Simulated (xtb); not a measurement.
xtb input:

```bash
xtb mol.xyz --gfn 1 --sp --chrg 0 --uhf 0
```
mol.xyz:
```
14

C      0.69937568     1.82728426     0.00054562
C      0.70156397     0.30144699     0.00086227
C     -0.70156397    -0.30144699    -0.00086227
C     -0.69937568    -1.82728426    -0.00054562
H      1.71402131     2.22985319     0.00179956
H     -1.71402131    -2.22985319    -0.00179956
H      0.18459666     2.21933891     0.88117291
H      0.18691897     2.21897643    -0.88159613
H     -0.18691897    -2.21897643     0.88159613
H     -0.18459666    -2.21933891    -0.88117291
H      1.25015028    -0.06514793    -0.87321431
H      1.24784513    -0.06478813     0.87653194
H     -1.24784513     0.06478813    -0.87653194
H     -1.25015028     0.06514793     0.87321431
```

Question: What final total energy does it print?

Answer: -13.86557 Eh (GFN1-xTB).
